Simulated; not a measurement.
# What a trial cell of Li₂Si relaxes into

The calculation used an electronic-structure code, DFT PBE, scalar-relativistic, plane waves, PAW. Cutoff 420 eV, Γ-centred k mesh, Gaussian smearing, no spin polarisation in the final step.

The start puts Li₂Si on the 2H molybdenite structure type (P6_3/mmc, No. 194), with Si in place of Mo, Li in place of S, at a guessed volume.

```xyz
6
Lattice="3.0666 0.0000 0.0000 -1.5333 2.6557 0.0000 0.0000 0.0000 11.9276" Properties=species:S:1:pos:R:3 pbc="T T T"
Li    0.0000    1.7705    7.4846
Li    1.5333    0.8852    1.5208
Li    0.0000    1.7705   10.4069
Li    1.5333    0.8852    4.4430
Si    0.0000    1.7705    2.9819
Si    1.5333    0.8852    8.9457
```

Steps on the 6×6×2 mesh (6 atoms). 7 of 7 steps are shown, and the free energy counts from the last. Trial steps that were taken back and renewals of the plane-wave basis can be among the rows.

| step | ΔF (meV/atom) | V (Å³/atom) | P (GPa) | largest force component (eV/Å) |
| --- | --- | --- | --- | --- |
| 1 | 407.7 | 16.19 | 9.81 | 2.027 |
| 2 | 184.2 | 15.98 | 3.66 | 1.108 |
| 3 | 46.7 | 15.67 | 0.01 | 0.319 |
| 4 | 3.8 | 15.16 | 0.02 | 0.107 |
| 5 | 0.6 | 15.40 | -0.31 | 0.053 |
| 6 | 0.3 | 15.32 | 0.04 | 0.007 |
| 7 | 0.0 | 15.32 | 0.07 | 0.007 |

A final relaxation ran on a 18×18×4 mesh. The relaxed crystal, P6_3/mmc (No. 194):

```
Li Si
1.0
     2.82153    0.00000    0.00000
    -1.41076    2.44352    0.00000
     0.00000    0.00000   13.49343
Li Si
4 2
Cartesian
  0.0000 1.6290 8.0718
  1.4108 0.8145 1.3251
  0.0000 1.6290 12.1683
  1.4108 0.8145 5.4216
  0.0000 1.6290 3.3734
  1.4108 0.8145 10.1201
```

- Volume per atom: 15.50 Å³
- Density: 1.50 g/cm³
- Energy over the elements: -0.05 eV/atom
- Gap on the 18×18×4 mesh: 0 eV (a metal)

Energies over the elements count from the elements' standard structures at the same level, with no empirical corrections.

The final run used a 18×18×4 mesh on its 6-atom cell and 0.10 eV smearing. The k mesh leaves about 4 meV/atom of noise in metals.

A structure relaxed within its symmetry needn't be a true minimum.

Cost: 3 runs of about 0.93 core-minutes in all, on Arm Neoverse V2 (shared hosts).